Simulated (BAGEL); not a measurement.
# C3H4NO (SMILES [H]/N=[C]/C1CO1) at ROHF/6-31G(d) (density fitting with qzvpp-jkfit, spherical functions)

Aim: the vertical doublet–quartet gap of C3H4NO at ROHF/6-31G* (density fitting with qzvpp-jkfit, spherical functions), from 2 runs. 

The results are computed with BAGEL 1.2.2.

2 further runs of the same task are left out: 2 that didn't finish. Runs told in other sessions of the task aren't counted.

**1. The molecule**

The species is C3H4NO (9 atoms), meant as a doublet with charge 0. SMILES: `[H]/N=[C]/C1CO1`. The coordinates come from a GFN2-xTB relaxation. This is one conformer, not always the lowest.

Bond lengths: N1–C2 1.237 Å, C2–C3 1.453 Å, C3–C4 1.476 Å, C3–O5 1.402 Å, C4–O5 1.388 Å, N1–H6 1.013 Å, C3–H7 1.094 Å, C4–H8 1.084 Å, C4–H9 1.085 Å. Some angles: N1–C2–C3 127.6°, C2–C3–C4 119.1°, C2–C3–O5 118.4°, C4–C3–O5 57.6°, C3–C4–O5 58.5°, C3–O5–C4 63.9°, C2–N1–H6 120.6°, C2–C3–H7 116.6°, C4–C3–H7 117.9°, O5–C3–H7 114.1°.

**2. A single-point energy at ROHF/6-31G(d) (density fitting with qzvpp-jkfit, spherical functions)**

Contents of hf.json:

```json
{ "bagel" : [

{
  "title" : "molecule",
  "basis" : "6-31gs.json",
  "df_basis" : "qzvpp-jkfit",
  "angstrom" : true,
  "geometry" : [
    { "atom" : "N", "xyz" : [      -0.861310,       1.569990,       1.225310 ] },
    { "atom" : "C", "xyz" : [      -0.356380,       0.459370,       1.023960 ] },
    { "atom" : "C", "xyz" : [       0.542840,       0.077100,      -0.050990 ] },
    { "atom" : "C", "xyz" : [       0.142920,      -1.006730,      -0.969250 ] },
    { "atom" : "O", "xyz" : [       1.128200,      -1.196250,      -0.010640 ] },
    { "atom" : "H", "xyz" : [      -1.474850,       1.722110,       2.016690 ] },
    { "atom" : "H", "xyz" : [       1.202270,       0.859030,      -0.438270 ] },
    { "atom" : "H", "xyz" : [       0.472590,      -0.963930,      -2.001360 ] },
    { "atom" : "H", "xyz" : [      -0.796280,      -1.520700,      -0.795450 ] }
  ]
},

{
  "title" : "rohf",
  "nopen" : 1
},

{
  "title" : "print",
  "file" : "orbitals.molden",
  "orbitals" : true
}

]}
```

The basis set 6-31G* is read from a file made from the Basis Set Exchange's data (not shown).

Launch:

```
$ BAGEL_NUM_THREADS=1 BAGEL hf.json > hf.out
```

Output:

```text
* using 1 threads per process

  ===============================================================
  ===============================================================

  *** Geometry ***

  { "atom" : "N", "xyz" : [     -1.627640,      2.966851,      2.315500 ] },
  { "atom" : "C", "xyz" : [     -0.673461,      0.868083,      1.935004 ] },
  { "atom" : "C", "xyz" : [      1.025819,      0.145698,     -0.096357 ] },
  { "atom" : "C", "xyz" : [      0.270080,     -1.902444,     -1.831617 ] },
  { "atom" : "O", "xyz" : [      2.131989,     -2.260585,     -0.020107 ] },
  { "atom" : "H", "xyz" : [     -2.787063,      3.254316,      3.810992 ] },
  { "atom" : "H", "xyz" : [      2.271961,      1.623331,     -0.828210 ] },
  { "atom" : "H", "xyz" : [      0.893066,     -1.821564,     -3.782022 ] },
  { "atom" : "H", "xyz" : [     -1.504751,     -2.873707,     -1.503183 ] },

  Number of auxiliary basis functions:      451

  Since a DF basis is specified, we compute 2- and 3-index integrals:
    o Being stored without compression. Storage requirement is 0.022 GB

  Number of basis functions:       78
  Number of electrons      :       37

    * METHOD: MOLECULE                             0.22

  *** Open-shell HF ***

  === Nuclear Repulsion ===
   156.8148643395

      * DIIS with orbital gradients will be used.

  === ROHF iteration (6-31gs.json) ===
      0       -244.89373646          0.04173727           0.09
      1       -245.02388461          0.02943286           0.09
      2       -245.06230675          0.02220560           0.08
      3       -245.11118210          0.00176682           0.09
      4       -245.11216602          0.00113315           0.09
      5       -245.11274576          0.00062943           0.09
      6       -245.11308454          0.00038251           0.09
      7       -245.11326155          0.00014712           0.10
      8       -245.11334687          0.00005658           0.13
      9       -245.11337772          0.00002929           0.12
     10       -245.11338548          0.00001632           0.09
     11       -245.11338353          0.00000838           0.09
     12       -245.11338553          0.00000551           0.09
     13       -245.11338538          0.00000311           0.09
     14       -245.11338547          0.00000179           0.09
     15       -245.11338554          0.00000094           0.10
     16       -245.11338550          0.00000051           0.09
     17       -245.11338553          0.00000026           0.09
     18       -245.11338551          0.00000013           0.10
     19       -245.11338551          0.00000006           0.09
     20       -245.11338551          0.00000003           0.09
     21       -245.11338551          0.00000002           0.09
     22       -245.11338551          0.00000001           0.09
     23       -245.11338550          0.00000001           0.09
    * SCF iteration converged.

    * S^2 (ROHF) is 0.7500

    * Permanent dipole moment:
           (    0.520894,    -0.018086,     0.296447) a.u.

    * METHOD: ROHF                                 2.40

    * METHOD: PRINT                                0.01

  ===============================================================
```

It took 2.8 s on 1 thread of Intel Xeon at 2.60GHz (Ice Lake), shared host; peak memory 0.1 GiB.

**3. The quartet**

Contents of calc.json:

```json
{ "bagel": [

{
  "title": "molecule",
  "basis": "6-31gs.json",
  "df_basis": "qzvpp-jkfit",
  "angstrom": "true",
  "geometry": [
    { "atom": "N", "xyz": [      -0.861310,       1.569990,       1.225310 ] },
    { "atom": "C", "xyz": [      -0.356380,       0.459370,       1.023960 ] },
    { "atom": "C", "xyz": [       0.542840,       0.077100,      -0.050990 ] },
    { "atom": "C", "xyz": [       0.142920,      -1.006730,      -0.969250 ] },
    { "atom": "O", "xyz": [       1.128200,      -1.196250,      -0.010640 ] },
    { "atom": "H", "xyz": [      -1.474850,       1.722110,       2.016690 ] },
    { "atom": "H", "xyz": [       1.202270,       0.859030,      -0.438270 ] },
    { "atom": "H", "xyz": [       0.472590,      -0.963930,      -2.001360 ] },
    { "atom": "H", "xyz": [      -0.796280,      -1.520700,      -0.795450 ] }
  ]
},

{ "title": "rohf", "charge": 0, "nopen": 3 },

{ "title": "print", "file": "orbitals.molden", "orbitals": "true" }

]}
```

The basis set 6-31G* is read from a file made from the Basis Set Exchange's data (not shown).

Launch:

```
$ BAGEL_NUM_THREADS=1 BAGEL calc.json > calc.out
```

Output:

```text
* using 1 threads per process

  ===============================================================
  ===============================================================

  *** Geometry ***

  { "atom" : "N", "xyz" : [     -1.627640,      2.966851,      2.315500 ] },
  { "atom" : "C", "xyz" : [     -0.673461,      0.868083,      1.935004 ] },
  { "atom" : "C", "xyz" : [      1.025819,      0.145698,     -0.096357 ] },
  { "atom" : "C", "xyz" : [      0.270080,     -1.902444,     -1.831617 ] },
  { "atom" : "O", "xyz" : [      2.131989,     -2.260585,     -0.020107 ] },
  { "atom" : "H", "xyz" : [     -2.787063,      3.254316,      3.810992 ] },
  { "atom" : "H", "xyz" : [      2.271961,      1.623331,     -0.828210 ] },
  { "atom" : "H", "xyz" : [      0.893066,     -1.821564,     -3.782022 ] },
  { "atom" : "H", "xyz" : [     -1.504751,     -2.873707,     -1.503183 ] },

  Number of auxiliary basis functions:      451

  Since a DF basis is specified, we compute 2- and 3-index integrals:
    o Being stored without compression. Storage requirement is 0.022 GB

  Number of basis functions:       78
  Number of electrons      :       37

    * METHOD: MOLECULE                             0.21

  *** Open-shell HF ***

  === Nuclear Repulsion ===
   156.8148643395

      * DIIS with orbital gradients will be used.

  === ROHF iteration (6-31gs.json) ===
      0       -244.61685901          0.04276640           0.08
      1       -244.75087987          0.03486660           0.08
      2       -244.81323169          0.02746474           0.08
      3       -244.90629688          0.00513663           0.08
      4       -244.92484014          0.00437169           0.08
      5       -244.94149622          0.00374166           0.08
      6       -244.95749290          0.00175695           0.08
      7       -244.96023401          0.00067773           0.08
      8       -244.96053629          0.00034765           0.08
      9       -244.96080935          0.00017097           0.08
     10       -244.96076259          0.00008439           0.08
     11       -244.96079305          0.00005416           0.08
     12       -244.96080285          0.00004568           0.08
     13       -244.96080985          0.00004073           0.08
     14       -244.96081649          0.00003411           0.08
     15       -244.96082287          0.00002413           0.08
     16       -244.96082369          0.00001560           0.08
     17       -244.96082373          0.00000986           0.08
     18       -244.96082348          0.00000494           0.08
     19       -244.96082341          0.00000261           0.08
     20       -244.96082356          0.00000148           0.08
     21       -244.96082373          0.00000104           0.10
     22       -244.96082379          0.00000079           0.09
     23       -244.96082380          0.00000065           0.11
     24       -244.96082382          0.00000052           0.08
     25       -244.96082381          0.00000042           0.08
     26       -244.96082380          0.00000031           0.08
     27       -244.96082379          0.00000021           0.08
     28       -244.96082378          0.00000012           0.08
     29       -244.96082379          0.00000007           0.08
     30       -244.96082379          0.00000005           0.08
     31       -244.96082379          0.00000003           0.08
     32       -244.96082379          0.00000002           0.08
     33       -244.96082379          0.00000002           0.08
     34       -244.96082379          0.00000002           0.08
     35       -244.96082379          0.00000001           0.08
     36       -244.96082379          0.00000001           0.08
     37       -244.96082379          0.00000001           0.09
    * SCF iteration converged.

    * S^2 (ROHF) is 3.7500

    * Permanent dipole moment:
           (    0.816948,    -0.479891,    -0.005134) a.u.

    * METHOD: ROHF                                 3.30

    * METHOD: PRINT                                0.01

  ===============================================================
```

Wall time 3.9 s (1 thread of Intel Xeon at 2.60GHz (Ice Lake), shared host); peak memory 0.1 GiB.

**4. Results**

Level: ROHF/6-31G* (density fitting with qzvpp-jkfit, spherical functions).

```
                                        quantity          value
                           doublet: total energy  -245.11339 Eh
                          doublet: dipole moment         1.52 D
                                   doublet: ⟨S²⟩          0.750
                           quartet: total energy  -244.96082 Eh
                          quartet: dipole moment         2.41 D
                                   quartet: ⟨S²⟩          3.750
vertical energy of the quartet above the doublet       4.151 eV
```

What this shows: At this shape the quartet lies 4.15 eV (401 kJ/mol) above the doublet.
